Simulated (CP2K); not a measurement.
**UBLYP-D3(BJ)/DZVP-MOLOPT-SR-GTH (core potential) run of SiNH4O (SMILES N[SiH]O)**

Aim: the vertical ionisation energy of SiNH4O at UBLYP-D3(BJ)/DZVP-MOLOPT-SR-GTH (core potential), from 2 runs. 

The results are computed with CP2K 2026.2.

1 further run of the same task is left out (set aside as unsound or not needed).

### Step 1. Starting point

SiNH4O has 7 atoms, charge 0, and is taken as a doublet. As SMILES, `N[SiH]O`. The coordinates come from a PBE0-D4/def2-TZVP relaxation. This is one conformer, not always the lowest.

Bond lengths: N1–Si2 1.723 Å, Si2–O3 1.649 Å, N1–H4 1.008 Å, N1–H5 1.009 Å, Si2–H6 1.500 Å, O3–H7 0.961 Å. Angles: N1–Si2–O3 109.4°, N1–Si2–H6 104.3°, O3–Si2–H6 112.7°, Si2–N1–H4 120.5°, Si2–N1–H5 118.7°, Si2–O3–H7 115.8°, H4–N1–H5 110.8°.

### Step 2. The energy at UBLYP-D3(BJ)/DZVP-MOLOPT-SR-GTH (core potential)

Contents of calc.inp:

```
&GLOBAL
 PROJECT_NAME calc
 RUN_TYPE ENERGY
 PRINT_LEVEL MEDIUM
&END GLOBAL

&FORCE_EVAL
 METHOD QUICKSTEP
 &DFT
  BASIS_SET_FILE_NAME BASIS_MOLOPT
  POTENTIAL_FILE_NAME GTH_POTENTIALS
  MULTIPLICITY 2
  UKS T
  &QS
   METHOD GPW
   EPS_DEFAULT 1.0E-10
  &END QS
  # plane-wave cutoff in Ry
  &MGRID
   CUTOFF 400
   REL_CUTOFF 50
   NGRIDS 4
  &END MGRID
  # isolated system
  &POISSON
   PERIODIC NONE
   POISSON_SOLVER MULTIPOLE
  &END POISSON
  # SCF settings
  &SCF
   SCF_GUESS ATOMIC
   EPS_SCF 1.0E-06
   MAX_SCF 30
   &OT
    MINIMIZER DIIS
    PRECONDITIONER FULL_ALL
   &END OT
   &OUTER_SCF
    EPS_SCF 1.0E-06
    MAX_SCF 5
   &END OUTER_SCF
  &END SCF
  &XC
   &XC_FUNCTIONAL BLYP
   &END XC_FUNCTIONAL
   &VDW_POTENTIAL
    POTENTIAL_TYPE PAIR_POTENTIAL
    &PAIR_POTENTIAL
     TYPE DFTD3(BJ)
     PARAMETER_FILE_NAME dftd3.dat
     REFERENCE_FUNCTIONAL BLYP
     R_CUTOFF 15
    &END PAIR_POTENTIAL
   &END VDW_POTENTIAL
  &END XC
  &PRINT
   &MOMENTS
    PERIODIC F
    REFERENCE COM
    MAX_MOMENT 1
   &END MOMENTS
   &MO_CUBES
    NLUMO 1
    NHOMO -1
    WRITE_CUBE F
   &END MO_CUBES
   &HIRSHFELD OFF
   &END HIRSHFELD
  &END PRINT
 &END DFT
 # structure
 &SUBSYS
  &CELL
   ABC 10.3 9.5 10
   PERIODIC NONE
  &END CELL
  &COORD
   N      4.486550     5.355450     4.239850
   Si     5.474550     4.966150     5.596350
   O      6.804350     4.134750     5.085350
   H      4.825550     5.975250     3.520250
   H      3.495650     5.480350     4.382150
   H      4.582350     4.145250     6.479750
   H      6.662350     3.524750     4.356050
  &END COORD
  &KIND N
   BASIS_SET DZVP-MOLOPT-SR-GTH-q5
   POTENTIAL GTH-BLYP-q5
  &END KIND
  &KIND Si
   BASIS_SET DZVP-MOLOPT-SR-GTH-q4
   POTENTIAL GTH-BLYP-q4
  &END KIND
  &KIND O
   BASIS_SET DZVP-MOLOPT-SR-GTH-q6
   POTENTIAL GTH-BLYP-q6
  &END KIND
  &KIND H
   BASIS_SET DZVP-MOLOPT-SR-GTH-q1
   POTENTIAL GTH-BLYP-q1
  &END KIND
 &END SUBSYS
&END FORCE_EVAL
```

Launch:

```
$ OMP_NUM_THREADS=1 cp2k.psmp -i calc.inp > calc.out 2>&1
```

The program printed, shortened:

```text
CP2K| version string:                                       CP2K version 2026.2
[...]
 GLOBAL| Method name                                                        CP2K
[...]
 GLOBAL| Run type                                                         ENERGY
[...]
 DFT| Spin unrestricted (spin-polarized) Kohn-Sham calculation               UKS
 DFT| Multiplicity                                                             2
[...]
 DFT| Charge                                                                   0
[...]
 FUNCTIONAL| BECKE88:
 FUNCTIONAL| LYP:
[...]
 QS| Method:                                                                 GPW
[...]
 QS| Density cutoff [a.u.]:                                                200.0
[...]
 QS| Relative density cutoff [a.u.]:                                        25.0
[...]
                             - Atoms:                                          7
[...]
                             - Spherical basis functions:                     59
[...]
 Number of electrons:                                                         10
[...]
     1 OT DIIS     0.15E+00    1.7     0.11838499       -30.1637718873 -3.02E+01
[...]
    28 OT DIIS     0.15E+00    1.8     0.00000074       -32.2315100242 -2.87E-10
  *** SCF run converged in    28 steps ***
[...]
  Overlap energy of the core charge distribution:               0.00000023767032
  Self energy of the core charge distribution:                -82.55096094672930
  Core Hamiltonian energy:                                     23.74257438695256
  Hartree energy:                                              35.27347413729186
  Exchange-correlation energy:                                 -8.68759919888005
  Dispersion energy:                                           -0.00899864052971
  Total energy:                                               -32.23151002422433
[...]
                     Mulliken Population Analysis
 #  Atom  Element  Kind  Atomic population (alpha,beta) Net charge  Spin moment
       1     N        1         2.689837     2.588258    -0.278094     0.101579
       2     Si       2         2.264479     1.461939     0.273582     0.802540
       3     O        3         3.201544     3.190680    -0.392224     0.010864
       4     H        4         0.444915     0.447591     0.107493    -0.002676
       5     H        4         0.445502     0.447063     0.107435    -0.001561
       6     H        4         0.520045     0.446406     0.033549     0.073639
       7     H        4         0.433678     0.418063     0.148259     0.015614
 # Total charge and spin       10.000000     9.000000     0.000000     1.000000
[...]
  Dipole moment [Debye]
    X= -0.1538774E+01 Y=  0.4093946E+00 Z= -0.1572349E+01  Total=      2.2377913
[...]
 HOMO - LUMO gap [eV] :    4.387618
 ENERGY| Total FORCE_EVAL ( QS ) energy [hartree]            -32.231510024224335
[...]
```

It took 54 s on 1 thread of Arm Neoverse V1, shared host; peak memory 1 GiB.

### Step 3. The singlet cation

Contents of gas.inp:

```
&GLOBAL
 PROJECT gas
 RUN_TYPE ENERGY
 PRINT_LEVEL MEDIUM
&END GLOBAL

&FORCE_EVAL
 METHOD QS
 &DFT
  BASIS_SET_FILE_NAME BASIS_MOLOPT
  POTENTIAL_FILE_NAME GTH_POTENTIALS
  CHARGE 1
  &QS
   METHOD GPW
   EPS_DEFAULT 1.0E-10
  &END QS
  &MGRID
   CUTOFF 400
   REL_CUTOFF 50
   NGRIDS 4
  &END MGRID
  &POISSON
   PERIODIC NONE
   POISSON_SOLVER MULTIPOLE
  &END POISSON
  &SCF
   SCF_GUESS ATOMIC
   EPS_SCF 1.0E-06
   MAX_SCF 50
   &OT
    MINIMIZER DIIS
    PRECONDITIONER FULL_ALL
   &END OT
   &OUTER_SCF
    EPS_SCF 1.0E-06
    MAX_SCF 10
   &END OUTER_SCF
  &END SCF
  &XC
   &XC_FUNCTIONAL BLYP
   &END XC_FUNCTIONAL
   &VDW_POTENTIAL
    POTENTIAL_TYPE PAIR_POTENTIAL
    &PAIR_POTENTIAL
     TYPE DFTD3(BJ)
     PARAMETER_FILE_NAME dftd3.dat
     REFERENCE_FUNCTIONAL BLYP
     R_CUTOFF 15
    &END PAIR_POTENTIAL
   &END VDW_POTENTIAL
  &END XC
  &PRINT
   &MOMENTS
    PERIODIC F
    REFERENCE COM
    MAX_MOMENT 1
   &END MOMENTS
   &MO_CUBES
    NLUMO 5
    NHOMO -1
    WRITE_CUBE F
   &END MO_CUBES
   &HIRSHFELD OFF
   &END HIRSHFELD
  &END PRINT
 &END DFT
 &SUBSYS
  &CELL
   ABC 10.3 9.5 10
   PERIODIC NONE
  &END CELL
  &COORD
   UNIT bohr
   N     -1.3131707     1.0361368    -1.0869705
   Si     0.5538787     0.3004665     1.4764430
   O      3.0668365    -1.2706518     0.5107930
   H     -0.6725535     2.2073891    -2.4468174
   H     -3.1857003     1.2721636    -0.8180624
   H     -1.1321349    -1.2508097     3.1458271
   H      2.7984954    -2.4233848    -0.8673843
  &END COORD
  &TOPOLOGY
   &CENTER_COORDINATES
   &END CENTER_COORDINATES
  &END TOPOLOGY
  &KIND N
   BASIS_SET DZVP-MOLOPT-SR-GTH-q5
   POTENTIAL GTH-BLYP-q5
  &END KIND
  &KIND Si
   BASIS_SET DZVP-MOLOPT-SR-GTH-q4
   POTENTIAL GTH-BLYP-q4
  &END KIND
  &KIND O
   BASIS_SET DZVP-MOLOPT-SR-GTH-q6
   POTENTIAL GTH-BLYP-q6
  &END KIND
  &KIND H
   BASIS_SET DZVP-MOLOPT-SR-GTH-q1
   POTENTIAL GTH-BLYP-q1
  &END KIND
 &END SUBSYS
&END FORCE_EVAL
```

Launch:

```
$ OMP_NUM_THREADS=1 cp2k.psmp gas.inp > gas.out
```

The program printed, shortened:

```text
CP2K| version string:                                       CP2K version 2026.2
[...]
 GLOBAL| Method name                                                        CP2K
[...]
 GLOBAL| Run type                                                         ENERGY
[...]
 DFT| Spin restricted Kohn-Sham (RKS) calculation                            RKS
 DFT| Multiplicity                                                             1
[...]
 DFT| Charge                                                                   1
[...]
 FUNCTIONAL| BECKE88:
 FUNCTIONAL| LYP:
[...]
 QS| Method:                                                                 GPW
[...]
 QS| Density cutoff [a.u.]:                                                200.0
[...]
 QS| Relative density cutoff [a.u.]:                                        25.0
[...]
                             - Atoms:                                          7
[...]
                             - Spherical basis functions:                     59
[...]
 Number of electrons:                                                         18
[...]
     1 OT DIIS     0.15E+00    0.9     0.29211894       -29.7899761957 -2.98E+01
[...]
    40 OT DIIS     0.15E+00    0.9     0.00000063       -31.9554287242 -5.00E-11
  *** SCF run converged in    40 steps ***
[...]
  Overlap energy of the core charge distribution:               0.00000023767028
  Self energy of the core charge distribution:                -82.55096094672930
  Core Hamiltonian energy:                                     23.29394952769115
  Hartree energy:                                              35.66621410866573
  Exchange-correlation energy:                                 -8.35563301097938
  Dispersion energy:                                           -0.00899864056729
  Total energy:                                               -31.95542872424881
[...]
  Dipole moment [Debye]
    X= -0.2478392E+01 Y=  0.1549243E+01 Z= -0.1551384E+00  Total=      2.9268835
[...]
 HOMO - LUMO gap [eV] :    2.807087
 ENERGY| Total FORCE_EVAL ( QS ) energy [hartree]            -31.955428724248812
[...]
```

Run time: 38 s. Hardware: 1 thread of Arm Neoverse V1, shared host; peak memory 0.8 GiB.

### Step 4. Results

Level: UBLYP-D3(BJ)/DZVP-MOLOPT-SR-GTH (core potential).

| quantity | value |
| --- | --- |
| doublet SiNH4O: total energy | -32.23151 Eh |
| doublet SiNH4O: dipole moment | 2.24 D |
| doublet SiNH4O: HOMO energy (highest over α and β) | -4.03 eV |
| doublet SiNH4O: LUMO energy (lowest over α and β) | -2.13 eV |
| doublet SiNH4O: dispersion energy | -23.63 kJ/mol |
| doublet SiNH4O: ⟨S²⟩ | 0.752 |
| singlet cation: total energy | -31.95543 Eh |
| singlet cation: HOMO energy | -13.55 eV |
| singlet cation: LUMO energy | -10.74 eV |
| singlet cation: HOMO–LUMO gap | 2.81 eV |
| singlet cation: dispersion energy | -23.63 kJ/mol |
| vertical ionisation energy (to the singlet cation) | 7.513 eV |

The vertical ionisation energy comes to 7.51 eV (725 kJ/mol). Only the singlet of the ionised species was computed; a triplet could lie lower.
